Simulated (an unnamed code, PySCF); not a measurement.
Pair of molecules: HCl (SMILES Cl) (first 2 atoms) with H2S (SMILES S); geometry from B3LYP-D3(BJ)/def2-TZVP, rigid monomers moved along the line of their centres of mass till H2···S3 is 2.15 Å.
(charge 0, multiplicity 1):
```xyz
5

Cl    -0.2347     0.3158    -0.7019
H     -0.5117     0.4862     0.5567
S     -0.8626     0.5982     2.6739
H      0.4314     0.3637     2.9482
H     -1.1772    -0.7063     2.7370
```

Counterpoise-corrected where a basis set is named; no monomer relaxation. Rows marked so take none.

Rows in LANL2DZ carry no dispersion term and start afresh at each structure. LANL2DZ brings its own core potentials from Na on.

Codes used: unnamed code; PySCF for LANL2DZ rows, the dispersion terms. Values without a source in brackets are computed.

**Question.** Estimate the interaction energy that B3LYP-D4/def2-TZVPPD returns for this input.

**Answer.** -14 kJ/mol

**Question.** What is the computed interaction energy (B3LYP/LANL2DZ (no counterpoise))?

**Answer.** -9 kJ/mol

**Question.** Predict the interaction energy from PBE-D4/def2-TZVPPD.

**Answer.** -20 kJ/mol
